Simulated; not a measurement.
One start relaxed at several levels (unnamed code in def2-TZVP; correlated levels with the program's default frozen cores; the program runs unrestricted): [hydrogen chloride]+, multiplicity 2.

```xyz
2

Cl     0.6526     0.0094    -0.0112
H     -0.6526    -0.0094     0.0112
```
Charge +1, spin multiplicity 2.

CCSD(T) started from a stationary point reached with PBE0/def2-TZVP. Bonds are judged by distance (1.2 times the sum of covalent radii, 1.32 for bridging hydrogen, 1.5 where pieces are held stiffly; atoms across a flat four-ring of two O, N, S or halogen bridges, and doubly bridged s-block atoms, are not joined).

The multiplicity alone is fixed; the levels may sit in different spatial states.

| level | first stationary point | lowering from it (kcal/mol) | final structure | point group | Cl–H bonds (Å) | lowest mode (cm⁻¹) | rough cost (core-s, shared machine) |
|---|---|---|---|---|---|---|---|
| PBE | minimum | 0.0 | same bonds | C∞v | 1.334 | 2569 | 4 |
| r2SCAN | minimum | 0.0 | same bonds | C∞v | 1.322 | 2649 | 8 |
| B3LYP (VWN5) | minimum | 0.0 | same bonds | C∞v | 1.326 | 2616 | 5 |
| PBE0 | minimum | 0.0 | same bonds | C∞v | 1.321 | 2670 | 5 |
| CCSD(T) | minimum | 0.0 | same bonds | C∞v | 1.320 | 2677 | 20 (from a pre-relaxed start) |

No other multiplicity that converged ends lower.
PBE, B3LYP (VWN5), PBE0: At the end point <S²> = 0.75.
r2SCAN: At the end point <S²> = 0.76.
CCSD(T): At the end point <S²> of the reference = 0.76.
